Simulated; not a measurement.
We consider zinc-blende AlAs, described by r²SCAN-D4 (PAW).

Settings: plane-wave cutoff 560 eV, 10×10×10 k mesh, Fermi–Dirac smearing 0.01 eV, scalar-relativistic PAW data made under PBE.

Response to compression and expansion:

```csv
V (Å³/atom),P (GPa),direct gap at Γ (eV),smallest gap on the k mesh (eV)
21.299,5.47,3.255,1.700
21.752,3.45,3.069,1.736
22.205,1.64,2.889,1.769
22.659,0.00,2.715,1.800
23.112,-1.48,2.546,1.830
23.565,-2.80,2.382,1.857
24.018,-4.00,2.222,1.883
```

The fundamental gap (1.80 eV at the equilibrium volume, with added k points) lies elsewhere than Γ–Γ.

Spin–orbit coupling is not included.

The program is a quantum-chemistry and plane-wave code.
